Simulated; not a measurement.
Species: C2H6N, net charge 0, doublet state. SMILES: C[N]C
Coordinates optimised at B3LYP-D3(BJ)/def2-TZVP:
```xyz
9

C     -0.0072    -0.1765     1.1888
N      0.0467     0.6303     0.0038
C     -0.0178    -0.1612    -1.1908
H      0.8224    -0.8999     1.2161
H      0.0434     0.4479     2.0804
H     -0.9339    -0.7700     1.2248
H      0.8114    -0.8842    -1.2349
H      0.0249     0.4745    -2.0748
H     -0.9449    -0.7542    -1.2262
```
Charge 0, spin multiplicity 2.

Wanted: enthalpy of formation at 298 K, in kcal/mol. Conventions: six Cartesian d functions in 6-31G* and its kin unless marked 5d; non-relativistic; UHF or UKS for open shells; frozen cores in correlated levels; spin-orbit terms left out; no dispersion term unless named. CBS(X,Y): correlation extrapolated as X^-3; Hartree-Fock from the larger set. [CCSD(T)-MP2]/basis is that difference in the basis named. Ab initio and DFT rows: single points at B3LYP-D3(BJ) geometries, with unscaled harmonic terms from B3LYP/6-31G* at its own minima, enthalpies of formation by atomisation with measured atoms.

```tsv
species	coefficient	E at B3LYP/6-31G*, Eh	E at PBE0/def2-TZVPD, Eh	H(298 K) - E, kcal/mol
C[N]C	+1	-134.50934	-134.39304	52.29
C atom	-2	-37.84628	-37.80543	-
H atom	-6	-0.50027	-0.50104	-
N atom	-1	-54.58449	-54.54388	-
```

The atoms take no thermal term, since their enthalpies of formation at 0 K are used: the result is the sum of coefficient times E, plus the molecule's thermal term, plus number times (enthalpy of formation minus H(298) - H(0)) over the atoms. Measured values of the atoms (G2/97 table in ASE), kcal/mol:

| atom | number | enthalpy of formation of the gas at 0 K | H(298) - H(0) of the element's standard state |
|---|---|---|---|
| C | 2 | 169.98 | 0.25 |
| H | 6 | 51.63 | 1.01 |
| N | 1 | 112.53 | 1.04 |

Coupled cluster is a level with limits of its own, used here on species with T1 under 0.025 (0.045 for open shells) and stable references: RI-MP2/CBS(cc-pVTZ,cc-pVQZ)+[CCSD(T)-MP2]/cc-pVTZ. Value to compare with, RI-MP2/CBS(cc-pVTZ,cc-pVQZ)+[CCSD(T)-MP2]/cc-pVTZ: 39.6 kcal/mol. 1 Eh = 627.5095 kcal/mol.

Question: Work the quantity out at each level, and compare with RI-MP2/CBS(cc-pVTZ,cc-pVQZ)+[CCSD(T)-MP2]/cc-pVTZ.

Answer: 
- B3LYP/6-31G*: the sum of coefficient times E is -1.23067 Eh, or -772.26 kcal/mol; the thermal terms add 52.29; the atoms' measured terms add 754.67. Result: 34.7 kcal/mol. Its difference against RI-MP2/CBS(cc-pVTZ,cc-pVQZ)+[CCSD(T)-MP2]/cc-pVTZ is -4.9 kcal/mol.
- PBE0/def2-TZVPD: the sum of coefficient times E is -1.23206 Eh, or -773.13 kcal/mol; the thermal terms add 52.29; the atoms' measured terms add 754.67. Result: 33.8 kcal/mol. Its difference against RI-MP2/CBS(cc-pVTZ,cc-pVQZ)+[CCSD(T)-MP2]/cc-pVTZ is -5.8 kcal/mol.
